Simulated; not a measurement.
Molecule: NO$_{2}$, net charge 0, doublet state. SMILES: [N+](=O)[O-]
Geometry from a B3LYP-D3(BJ)/def2-TZVP optimisation:
```xyz
3

N      0.0134    -0.0054    -0.3206
O      1.0522     0.2917     0.1797
O     -1.0640    -0.2870     0.1008
```
Charge 0, spin multiplicity 2.

Wanted: enthalpy of formation at 298 K, in kcal/mol. Terms: spin-orbit terms left out; no dispersion term unless named; UHF or UKS for open shells; non-relativistic. First-principles rows: single points at B3LYP-D3(BJ) geometries, with unscaled harmonic terms from B3LYP/6-31G* at its own minima, enthalpies of formation by atomisation with measured atoms. A UHF reference is markedly spin-contaminated in at least one set, which strains HF and MP2.

```json
[
 {"species": "O=[N+][O-]", "coefficient": "+1", "E at HF/STO-3G, Eh": "-201.28443", "E at PBE0/def2-TZVPD, Eh": "-204.95476", "H(298 K) - E, kcal/mol": "7.97"},
 {"species": "N atom", "coefficient": "-1", "E at HF/STO-3G, Eh": "-53.71901", "E at PBE0/def2-TZVPD, Eh": "-54.54388", "H(298 K) - E, kcal/mol": "-"},
 {"species": "O atom", "coefficient": "-2", "E at HF/STO-3G, Eh": "-73.80415", "E at PBE0/def2-TZVPD, Eh": "-75.01925", "H(298 K) - E, kcal/mol": "-"}
]
```

The atoms take no thermal term, since their enthalpies of formation at 0 K are used: the result is the sum of coefficient times E, plus the molecule's thermal term, plus number times (enthalpy of formation minus H(298) - H(0)) over the atoms. Measured values of the atoms (G2/97 table in ASE), kcal/mol:

```
atom  number  enthalpy of formation of the gas at 0 K  H(298) - H(0) of the element's standard state
----  ------  ---------------------------------------  ---------------------------------------------
N          1                                   112.53                                           1.04
O          2                                    58.99                                           1.04
```

Measured values: Active Thermochemical Tables 1.112 (ions: stationary electron), as tabulated in the package chemicals; they hold spin-orbit and core effects, anharmonicity.  Value to compare with, the measured value: 8.1 kcal/mol. 1 Eh = 627.5095 kcal/mol.

Problem. Work the quantity out at each level, and compare with the measured value.

Solution. 
- HF/STO-3G: the sum of coefficient times E is 0.04288 Eh, or 26.91 kcal/mol; the thermal terms add 7.97; the atoms' measured terms add 227.39. Result: 262.3 kcal/mol. Its error against the measured value is 254.2 kcal/mol.
- PBE0/def2-TZVPD: the sum of coefficient times E is -0.37238 Eh, or -233.67 kcal/mol; the thermal terms add 7.97; the atoms' measured terms add 227.39. Result: 1.7 kcal/mol. Its error against the measured value is -6.4 kcal/mol.
